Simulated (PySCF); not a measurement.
Isomers of C5H6O, one conformer each; single-point electronic energies without zero-point terms and without any empirical dispersion term.

Computed with PySCF at PBE0/pcSseg-1, non-relativistic, each on one gas-phase PBE0-D3(BJ)/def2-SVP geometry that isn't relaxed in the solvent. The solvent is an IEF-PCM continuum (Bondi radii, 1.10 Å for H, scaled by 1.2). Specific hydrogen bonds and non-electrostatic terms are outside this model.

```json
{"isomer": "`Cc1ccco1`", "relative energy, gas (kcal/mol)": "0.0", "dipole (D)": "0.57"}
{"isomer": "`Cc1ccoc1`", "relative energy, gas (kcal/mol)": "2.4", "dipole (D)": "0.92"}
{"isomer": "`C1=COC=CC1`", "relative energy, gas (kcal/mol)": "17.8", "dipole (D)": "0.84"}
```

Problem. How do the relative energies look in chloroform (ε = 4.711)?

Solution. 
```json
{"isomer": "`Cc1ccco1`", "relative energy, solvent (kcal/mol)": "0.0", "E(solvent) − E(gas) (kcal/mol)": "-2.3", "dipole in solvent (D)": "0.69"}
{"isomer": "`Cc1ccoc1`", "relative energy, solvent (kcal/mol)": "2.4", "E(solvent) − E(gas) (kcal/mol)": "-2.3", "dipole in solvent (D)": "1.11"}
{"isomer": "`C1=COC=CC1`", "relative energy, solvent (kcal/mol)": "17.9", "E(solvent) − E(gas) (kcal/mol)": "-2.1", "dipole in solvent (D)": "1.09"}
```

The order is unchanged. The gains span 0.2 kcal/mol, the gas-phase energies 17.8 kcal/mol.

Timing: 6 timed runs behind this (PBE0/pcSseg-1 NMR shielding; inputs of 12 atoms) took 9.8 to 21 s of wall time each (median 15 s), on one thread of Arm Neoverse V1 (where recorded). Some hosts were shared with other jobs.
